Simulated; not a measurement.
in.yaml

```yaml
crystal:
  periodic: [false, false, false]
  atoms:
    - {symbol: H, position_ang: [-2.431399, 0.000000, -0.000001]}
    - {symbol: H, position_ang: [-1.591399, 0.000000, -0.000001]}
    - {symbol: Si, position_ang: [0.086601, 0.000000, 0.000000]}
    - {symbol: H, position_ang: [0.536575, -1.416253, 0.000001]}
    - {symbol: H, position_ang: [0.536575, 0.708126, -1.226511]}
    - {symbol: H, position_ang: [0.536574, 0.708127, 1.226511]}
basis:
  gaussian: {orbitals: def2-mTZVP}
magnetization: {spin_polarized: true, initial_magnetization: 1}
correlation: {method: mp2, electrons: outside_noble_gas}
accuracy: high
```

```sh
$ dft run in.yaml --threads 1 --pin off --events-out ev --progress --plain --max-ram 2393MiB
```

Log:

```
741 factors; integrals over basis functions are off by at most 3.7e-9 eV
mean field evaluation 1: about -7937.0526 eV, gradient 8.0e0 eV
mean field evaluation 2: about -7937.0538 eV, gradient 8.0e0 eV
mean field evaluation 4: about -7937.9113 eV, gradient 8.4e-1 eV
mean field evaluation 8: about -7937.9274 eV, gradient 8.1e-4 eV
mean field -7937.92738277 eV, -291.7134507965 hartree, gradient 2.2e-8 eV, S^2 0.772824; 0 other end points of the search recorded, 0 dependent functions left out
5 core orbitals not correlated: weight in the atoms' cores, before any rotation towards them, 1.000 or more for the frozen orbitals, at most 0.000 for the correlated occupied ones
reference -7937.92738277 eV, -291.7134507965 hartree; 5, 4 occupied and 27, 28 virtual orbitals, 741 factors
second order -2.44981531 eV of doubles, -0.00000000 eV of singles
Total energy: -7940.37719808 eV, -291.8034798485 hartree
```

Ran on 1 thread of Arm Neoverse V1, shared host: 0.3 s wall, 0.08 GiB peak host memory.
